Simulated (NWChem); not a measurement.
**Basis-set convergence for trifluoromethane (CHF$_{3}$)**

```xyz
5

F     -0.6343    -0.0781     1.0845
C      0.0263     0.3339     0.0000
F     -0.6343    -0.0781    -1.0845
F      1.2384    -0.2257     0.0000
H      0.1130     1.4341     0.0000
```
Charge 0, spin multiplicity 1.

Everything below was run with NWChem. All single points use one geometry, from B3LYP/def2-SVP, a minimum by its harmonic frequencies.

Quantity: vertical ionisation energy at the level ΔPBE (Δ: difference of total energies, the cation a doublet at the parent's geometry with its hole in an orbital of symmetry a' (Cs labels); it is the state that the SCF runs reached, from PBE0 orbitals for Hartree-Fock references, and need not be the lowest).

No SCF solution was tested for a lower state.

| basis | functions | vertical ionisation energy (eV) |
|---|---|---|
| STO-3G | 21 | 9.06 |
| cc-pVDZ | 61 | 13.29 |
| def2-SVPD | 97 | 13.79 |
| cc-pVTZ | 134 | 13.55 |
| def2-TZVPD | 166 | 13.67 |
| def2-QZVP | 258 | 13.66 |

Smallest basis within 0.1 eV of def2-QZVP, the largest set run: def2-TZVPD, with 166 functions against 258 and about 30 % of the time. def2-QZVP isn't the basis-set limit itself, and a small set can land close by cancellation.
